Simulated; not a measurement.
An input meant for B₂H₆ (charge 0, singlet; atoms displaced at random, 0.08 Å in each coordinate).

```yaml
crystal:
  periodic: [false, false, false]
  atoms:
    - {symbol: B, position_ang: [0.494099, -0.589441, 0.366301]}
    - {symbol: H, position_ang: [1.317973, -1.111844, -0.364994]}
    - {symbol: H, position_ang: [0.418661, -0.974436, 1.654664]}
    - {symbol: H, position_ang: [0.705849, 0.701177, 0.284616]}
    - {symbol: B, position_ang: [-0.485359, 0.621278, -0.317263]}
    - {symbol: H, position_ang: [-1.193926, 1.006326, 0.389358]}
    - {symbol: H, position_ang: [-0.492138, 0.843098, -1.552604]}
    - {symbol: H, position_ang: [-0.624232, -0.660872, -0.226406]}
basis:
  gaussian: {orbitals: STO-3G}
hamiltonian: {xc: {name: B3LYP5}}
outputs: {forces: true}
output: {forces: true}
```

```sh
$ dft run in.yaml --threads 4 --pin off --events-out ev --progress --plain --max-ram 3916MiB
```

It prints (some lines left out):

```
Error: YAML parse error: error: line 15 column 1: unknown field `outputs`, expected one of crystal, accuracy, basis, kpoints, hamiltonian, magnetization, projection, total_charge, correlation, batch, efield, external_charges, scf, relax, neb, saddle, md, ramp, phonons, dielectric, real_time, elastic, magnetic_configurations, gw, evaluate, workflow, output, checkpoint, execution
13 |   gaussian: {orbitals: STO-3G}
14 | hamiltonian: {xc: {name: B3LYP5}}
15 | outputs: {forces: true}
16 | output: {forces: true}
```

Q: What is wrong with this run?

A: The input holds a key that doesn't belong there. The input was rejected before any iteration.

The calculation behind this (8 atoms in its input) lasted 0.05 s of wall time on 4 threads of Arm Neoverse V1. The host was shared with other jobs. The program was a development build.
